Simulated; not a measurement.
Input file:

```yaml
crystal:
  periodic: [false, false, false]
  atoms:
    - {symbol: Ge, position_ang: [0.002368, 0.004375, 0.000016]}
    - {symbol: H, position_ang: [1.688273, 0.050863, -0.006484]}
    - {symbol: H, position_ang: [-0.880811, 1.441154, 0.011916]}
    - {symbol: H, position_ang: [-0.978101, -1.807320, -0.006580]}
basis:
  gaussian: {orbitals: aug-cc-pVDZ}
total_charge: -1
magnetization: {spin_polarized: true, initial_magnetization: 2}
correlation: {method: ccsd_t, electrons: outside_noble_gas, diis_vectors: 12}
output: {forces: true}
```

```sh
$ dft run in.yaml --threads 1 --pin off --events-out ev --progress --plain --max-ram 2393MiB
```

Output:

```
659 factors; integrals over basis functions are off by at most 8.8e-4 eV
mean field evaluation 1: about -56515.8317 eV, gradient 8.9e0 eV
mean field evaluation 2: about -56515.8320 eV, gradient 8.9e0 eV
mean field evaluation 4: about -56516.9279 eV, gradient 1.5e0 eV
mean field evaluation 8: about -56517.0000 eV, gradient 2.5e-2 eV
mean field evaluation 16: about -56516.9275 eV, gradient 1.5e0 eV
mean field evaluation 32: about -56514.8518 eV, gradient 2.1e0 eV
mean field -56517.00001697 eV, -2076.9614420252 hartree, gradient 2.3e-6 eV, S^2 2.036588; 0 other end points of the search recorded, 0 dependent functions left out
14 core orbitals not correlated: weight in the atoms' cores, before any rotation towards them, 1.000 or more for the frozen orbitals, at most 0.000 for the correlated occupied ones
reference -56517.00001697 eV, -2076.9614420252 hartree; 5, 3 occupied and 44, 46 virtual orbitals, 659 factors
second order -3.03185086 eV of doubles, -0.00000000 eV of singles
cycle   1  -3.61890097 eV  change   -5.9e-1 eV  update   7.6e-2
cycle   2  -3.88801736 eV  change   -2.7e-1 eV  update   3.6e-2
cycle   3  -3.91185420 eV  change   -2.4e-2 eV  update   1.6e-2
cycle   4  -3.91229128 eV  change   -4.4e-4 eV  update   8.2e-3
cycle   5  -3.91356009 eV  change   -1.3e-3 eV  update   4.5e-3
cycle   6  -3.91386800 eV  change   -3.1e-4 eV  update   2.1e-3
cycle   7  -3.91455566 eV  change   -6.9e-4 eV  update   9.2e-4
cycle   8  -3.91469617 eV  change   -1.4e-4 eV  update   3.9e-4
cycle   9  -3.91449347 eV  change    2.0e-4 eV  update   1.6e-4
cycle  10  -3.91451936 eV  change   -2.6e-5 eV  update   8.1e-5
cycle  11  -3.91455691 eV  change   -3.8e-5 eV  update   4.2e-5
cycle  12  -3.91453674 eV  change    2.0e-5 eV  update   1.7e-5
cycle  13  -3.91454394 eV  change   -7.2e-6 eV  update   6.5e-6
cycle  14  -3.91454609 eV  change   -2.1e-6 eV  update   2.6e-6
cycle  15  -3.91454675 eV  change   -6.6e-7 eV  update   1.1e-6
cycle  16  -3.91454624 eV  change    5.1e-7 eV  update   4.7e-7
perturbative correction -0.13029714 eV, -0.0047883315 hartree
the calculation of the forces begins
Total energy: -56521.04486035 eV, -2077.1100872778 hartree
Atom 0 at     0.002368     0.004375     0.000016 Å, force    -0.520921    -0.962551    -0.003504 eV/Å
Atom 1 at     1.688273     0.050863    -0.006484 Å, force    -0.354578     0.381670     0.003643 eV/Å
Atom 2 at    -0.880811     1.441154     0.011916 Å, force     0.513465    -0.088082    -0.002574 eV/Å
Atom 3 at    -0.978101    -1.807320    -0.006580 Å, force     0.362035     0.668963     0.002436 eV/Å
Dipole moment:     0.173688     0.320939     0.001168 e Å
```

Forces (eV/Å):
```
Ge  -0.521 -0.963 -0.004
H   -0.355  0.382  0.004
H    0.513 -0.088 -0.003
H    0.362  0.669  0.002
```

Ran on 1 thread of Arm Neoverse V2, shared host: 6 s wall, 0.23 GiB peak host memory.
